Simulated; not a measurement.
# Cohesive energy of 1T (CdI2-type) PdTe2 at several levels of theory

No measured value is used here.

```tsv
level (code)	value (eV/atom)	cell (Å³/atom)
LDA	4.26	23.37
PBE	3.18	25.30
PBEsol	3.73	23.89
HSE06	2.85	24.45
PBE0	?	24.53
```

### Question
Some entries are withheld; supply them.

### Answer

- PBE0, value (eV/atom): 2.81

Density-functional levels without +SOC have no spin–orbit coupling, which shifts binding energies of heavy elements. LDA, PBE, PBEsol, HSE06, PBE0: the cell comes from a level without a dispersion term, which matters for the spacing of layers, chains or molecules. Under PBE0 the free Te atom has two unpaired electrons and the free Pd atom none, as expected for their ground states. Each level is taken at its own relaxed cell. Cutoffs and k meshes differ between the levels. The program's density-functional and Hartree–Fock values are scalar-relativistic unless marked +SOC, with PAW data made under PBE.
